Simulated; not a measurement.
in.yaml

```yaml
crystal:
  periodic: [false, false, false]
  atoms:
    - {symbol: F, position_ang: [0.117928, 0.018880, 2.013813]}
    - {symbol: Ga, position_ang: [-0.046946, 0.017374, 0.295939]}
    - {symbol: P, position_ang: [0.029674, -0.092407, -1.845837]}
    - {symbol: H, position_ang: [0.112783, 1.281979, -1.706928]}
basis:
  gaussian: {orbitals: 6-31G}
magnetization: {spin_polarized: true, initial_magnetization: 0}
correlation: {method: ccsd, electrons: valence}
nroots: 3
```

```sh
$ dft run in.yaml --threads 1 --pin off --events-out ev --progress --plain --max-ram 2393MiB
```

Problem. What does the program do with this input?

Solution. Refused. The input was made wrong on purpose (unknown input key), so the run isn't a sound calculation of what was asked.
```
Error: YAML parse error: error: line 12 column 1: unknown field `nroots`, expected one of crystal, accuracy, basis, kpoints, hamiltonian, magnetization, projection, total_charge, correlation, batch, efield, external_charges, scf, relax, neb, saddle, md, ramp, phonons, dielectric, real_time, elastic, magnetic_configurations, gw, evaluate, workflow, output, checkpoint, execution
  --> <input>:12:1
   |
10 | magnetization: {spin_polarized: true, initial_magnetization: 0}
11 | correlation: {method: ccsd, electrons: valence}
12 | nroots: 3
   | ^ unknown field `nroots`, expected one of crystal, accuracy, basis, kpoints, hamiltonian, magnetization, projection, total_charge, correlation, batch, efield, external_charges, scf, relax, neb, saddle, md, ramp, phonons, dielectric, real_time, elastic, magnetic_configurations, gw, evaluate, workflow, output, checkpoint, execution
```

Run time: the CCSD/6-31G run behind this (4 atoms in its input) lasted 0.03 s of wall time on one thread of Arm Neoverse V2. The host was shared, and the program was a development build.
